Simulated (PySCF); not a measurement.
Gas-phase reaction: 2 CH3CCl3 + 2 C3H4 (cyclic) = 3 t-C2H2Cl2 + C4H8 (cis-2-butene)

Computed with PySCF (xtb for GFN2) and rigid-rotor harmonic-oscillator thermochemistry at 1 bar. † marks an energy on the PBE0/def2-TZVP geometry and frequencies; other levels use their own. All species are closed-shell singlets.

PBE0/def2-TZVP gives ΔH°(298 K) = -282 kJ.

Question: What do PBE/def2-TZVP†, M06-2X/def2-TZVP†, GFN2-xTB give?

Answer: PBE/def2-TZVP†: -290 kJ; M06-2X/def2-TZVP†: -256 kJ; GFN2-xTB: -246 kJ. For scale, ΔH°(298 K) is -282 kJ at this level, -265 kJ at ωB97M-V/def2-TZVP†, and runs from -341 to -232 kJ over the 19 levels computed († marks an energy on the PBE0/def2-TZVP geometry).
